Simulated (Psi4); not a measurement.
# B3LYP/6-31G(d) (Cartesian functions) run of CH5NSi (SMILES C[Si]N)

What is the energy change on altering one bond length of CH5NSi at B3LYP/6-31G* (Cartesian functions)? 

The results are computed with Psi4 1.11.

2 further runs of the same task are left out: 2 set aside as unsound or not needed.

**1. The structure to begin with**

The species is CH5NSi (8 atoms), meant as a singlet with charge 0. As SMILES, `C[Si]N`. The coordinates come from a PBE0-D4/def2-TZVP relaxation. This is one conformer, not always the lowest.

Bond lengths: C1–Si2 1.904 Å, Si2–N3 1.709 Å, C1–H4 1.094 Å, C1–H5 1.094 Å, C1–H6 1.098 Å, N3–H7 1.008 Å, N3–H8 1.010 Å. Angles: C1–Si2–N3 98.7°, Si2–C1–H4 115.0°, Si2–C1–H5 110.7°, Si2–C1–H6 107.9°, Si2–N3–H7 121.7°, Si2–N3–H8 126.1°, H4–C1–H5 108.8°, H4–C1–H6 108.0°, H5–C1–H6 106.1°, H7–N3–H8 112.1°.

**2. The energy at B3LYP/6-31G(d) (Cartesian functions)**

input.json reads:

```json
{
 "schema_name": "qcschema_input",
 "schema_version": 1,
 "molecule": {
  "schema_name": "qcschema_molecule",
  "schema_version": 2,
  "symbols": ["C", "Si", "N", "H", "H", "H", "H", "H"],
  "geometry": [-1.24721924, 1.55845713, -1.04331779, 1.82131804, 1.23550294, 0.80823586, 1.76160269, -1.9547327, 1.30523383, -1.93961489, -0.19237412, -1.89785195, -1.06297095, 2.99219235, -2.52108362, -2.70495397, 2.25822272, 0.25681378, 3.12031578, -2.83817967, 2.30565484, 0.42556632, -3.16661407, 0.68086832],
  "molecular_charge": 0,
  "molecular_multiplicity": 1,
  "fix_symmetry": "c1",
  "fix_com": true,
  "fix_orientation": true
 },
 "driver": "energy",
 "model": {
  "method": "b3lyp",
  "basis": "6-31G*"
 },
 "keywords": {
  "puream": false,
  "e_convergence": 1e-09,
  "d_convergence": 1e-08,
  "scf_type": "pk",
  "dft_radial_points": 99,
  "dft_spherical_points": 590
 }
}
```

Run with:

```
$ psi4 --qcschema input.json -n 1 --memory 1600MB
```

stdout:

```text
[...]
  Running in c1 symmetry.
[...]
  Nuclear repulsion =  100.369090676584037
[...]
  Multiplicity = 1
[...]
  Nalpha       = 16
  Nbeta        = 16
[...]
    Number of basis functions: 59
[...]
   @RKS iter   1:  -384.92828604120507   -1.86377e-01   1.61474e-02 DIIS/ADIIS
[...]
   @RKS iter  12:  -385.35448122679128   -1.02318e-12   4.96539e-09 DIIS
[...]
    Orbital Energies [Eh]
    ---------------------
    Doubly Occupied:
       1A    -66.117368     2A    -14.331047     3A    -10.155695
       4A     -5.262914     5A     -3.624967     6A     -3.620820
       7A     -3.616706     8A     -0.855290     9A     -0.684503
      10A     -0.502212    11A     -0.495313    12A     -0.397604
      13A     -0.392717    14A     -0.334243    15A     -0.284405
      16A     -0.207390
[...]
  @RKS Final Energy:  -385.35448122679128
   => Energetics <=
    Nuclear Repulsion Energy =            100.3690906765840367
    One-Electron Energy =                -729.4070668833664968
    Two-Electron Energy =                 272.0364712871414667
    DFT Exchange-Correlation Energy =     -28.3529763071502963
    Empirical Dispersion Energy =           0.0000000000000000
    VV10 Nonlocal Energy =                  0.0000000000000000
    Total Energy =                       -385.3544812267912789
[...]
 Multipole Moments:
 ------------------------------------------------------------------------------------
     Multipole            Electronic (a.u.)      Nuclear  (a.u.)        Total (a.u.)
 ------------------------------------------------------------------------------------
 L = 1.  Multiply by 2.5417464519 to convert [e a0] to [Debye]
 Dipole X            :        -28.5407368           28.1846982           -0.3560385
 Dipole Y            :        -12.8396955           12.0179022           -0.8217933
 Dipole Z            :        -13.0771431           13.0164335           -0.0607096
 Magnitude           :                                                    0.8976599
[...]
```

The result, in JSON:

```text
{
 "driver": "energy",
 "model": {
  "method": "b3lyp",
  "basis": "6-31G*"
 },
 "success": true,
 "return_result": -385.3544812267913,
 "properties": {
  "calcinfo_nbasis": 59,
  "calcinfo_nmo": 59,
  "calcinfo_nalpha": 16,
  "calcinfo_nbeta": 16,
  "calcinfo_natom": 8,
  "nuclear_repulsion_energy": 100.36909067658404,
  "return_energy": -385.3544812267913,
  "scf_one_electron_energy": -729.4070668833665,
  "scf_two_electron_energy": 272.03647128714147,
  "scf_xc_energy": -28.352976307150296,
  "scf_dipole_moment": [-0.3560385184234498, -0.8217932553350131, -0.06070961987236956],
  "scf_total_energy": -385.3544812267913,
  "scf_iterations": 12
 }
}
```

It took 26 s on 1 thread of AMD EPYC 7R43 (Zen 3), shared host; peak memory 0.93 GiB.

**3. The distorted shape: energy and gradient at B3LYP/6-31G(d) (Cartesian functions)**

ch5nsi.xyz reads:

```xyz
8
CH5NSi
C     -0.689251     0.597085    -0.317495
Si     0.934549     0.426185     0.662305
N      0.902949    -1.262015     0.925305
H     -1.055651    -0.329415    -0.769695
H     -0.562500     1.583400    -1.334100
H     -1.460651     0.967385     0.370505
H      1.621949    -1.729515     1.454705
H      0.195949    -1.903315     0.594905
```

calc.py reads:

```python
import psi4

psi4.set_memory('1600 MB')
psi4.set_num_threads(1)
psi4.set_output_file('psi4.out', False)

with open('ch5nsi.xyz') as f:
    atoms = ''.join(f.readlines()[2:])
molecule = psi4.geometry('0 1\n' + atoms + 'symmetry c1\nno_reorient\nno_com')

options = {'basis': '6-31G*', 'puream': False, 'e_convergence': 1e-09, 'd_convergence': 1e-08, 'scf_type': 'pk', 'dft_radial_points': 99, 'dft_spherical_points': 590}
psi4.set_options(options)

e_tot, wfn = psi4.gradient('b3lyp', molecule=molecule, return_wfn=True)
print('gradient / Eh bohr^-1')
print(e_tot.np.round(6))
print(f'energy = {wfn.energy():.10f} Eh')
```

Run with:

```
$ python calc.py
```

psi4.out:

```text
[...]
  Running in c1 symmetry.
[...]
  Nuclear repulsion =   99.268513087276176
[...]
  Multiplicity = 1
[...]
  Nalpha       = 16
  Nbeta        = 16
[...]
    Number of basis functions: 59
[...]
   @RKS iter   1:  -384.88546586355335   -2.50779e-01   1.60627e-02 DIIS/ADIIS
[...]
   @RKS iter  12:  -385.31847265280504    9.09495e-13   6.21533e-09 DIIS
[...]
    Orbital Energies [Eh]
    ---------------------
    Doubly Occupied:
       1A    -66.119907     2A    -14.333209     3A    -10.184897
       4A     -5.265272     5A     -3.627247     6A     -3.623157
       7A     -3.619144     8A     -0.857728     9A     -0.670489
      10A     -0.504542    11A     -0.494933    12A     -0.402303
      13A     -0.367030    14A     -0.322550    15A     -0.286051
      16A     -0.209590
[...]
  @RKS Final Energy:  -385.31847265280504
   => Energetics <=
    Nuclear Repulsion Energy =             99.2685130872761761
    One-Electron Energy =                -727.1738596074860652
    Two-Electron Energy =                 270.8678613881344859
    DFT Exchange-Correlation Energy =     -28.2809875207297132
    Empirical Dispersion Energy =           0.0000000000000000
    VV10 Nonlocal Energy =                  0.0000000000000000
    Total Energy =                       -385.3184726528050419
[...]
 Multipole Moments:
 ------------------------------------------------------------------------------------
     Multipole            Electronic (a.u.)      Nuclear  (a.u.)        Total (a.u.)
 ------------------------------------------------------------------------------------
 L = 1.  Multiply by 2.5417464519 to convert [e a0] to [Debye]
 Dipole X            :        -26.8248341           26.4711305           -0.3537036
 Dipole Y            :          0.4147235           -1.3161281           -0.9014046
 Dipole Z            :        -26.7447989           26.7599487            0.0151498
 Magnitude           :                                                    0.9684348
[...]
  -Total Gradient:
     Atom            X                  Y                   Z
    ------   -----------------  -----------------  -----------------
       1       -0.005187268822    -0.051507710502     0.052860135677
       2       -0.008852463758    -0.013035296094    -0.000685874723
       3        0.001753589834     0.003468971600     0.000861628282
       4        0.001484397501    -0.001925207682     0.005969041943
       5        0.009055430505     0.060753710960    -0.061895196364
       6        0.001984177901    -0.004968830274     0.004097423245
       7       -0.003486609023     0.002502280765    -0.002957101946
       8        0.003241729959     0.004725510146     0.001750578680
[...]
```

On the terminal:

```text
gradient / Eh bohr^-1
[[-0.005187 -0.051508  0.05286 ]
 [-0.008852 -0.013035 -0.000686]
 [ 0.001754  0.003469  0.000862]
 [ 0.001484 -0.001925  0.005969]
 [ 0.009055  0.060754 -0.061895]
 [ 0.001984 -0.004969  0.004097]
 [-0.003487  0.002502 -0.002957]
 [ 0.003242  0.004726  0.001751]]
energy = -385.3184726528 Eh
```

It took 32 s on 1 thread of AMD EPYC 7R43 (Zen 3), shared host; peak memory 0.92 GiB.

**4. Outcome**

At B3LYP/6-31G* (Cartesian functions):

| quantity | value |
| --- | --- |
| first shape: total energy | -385.35448 Eh |
| first shape: dipole moment | 2.28 D |
| first shape: HOMO energy | -5.64 eV |
| first shape: LUMO energy | -0.99 eV |
| first shape: HOMO–LUMO gap | 4.65 eV |
| distorted shape: total energy | -385.31847 Eh |
| distorted shape: dipole moment | 2.46 D |
| distorted shape: HOMO energy | -5.70 eV |
| distorted shape: LUMO energy | -1.05 eV |
| distorted shape: HOMO–LUMO gap | 4.65 eV |
| distorted shape: largest force on an atom | 4.484 eV/Å |
| energy change with the C1–H5 bond stretched from 1.094 to 1.422 Å | 0.980 eV |

**Reading.** With the C1–H5 bond stretched from 1.094 to 1.422 Å the energy rises by 0.98 eV (22.6 kcal/mol). The first shape isn't relaxed at this level, so the change isn't measured from a minimum.
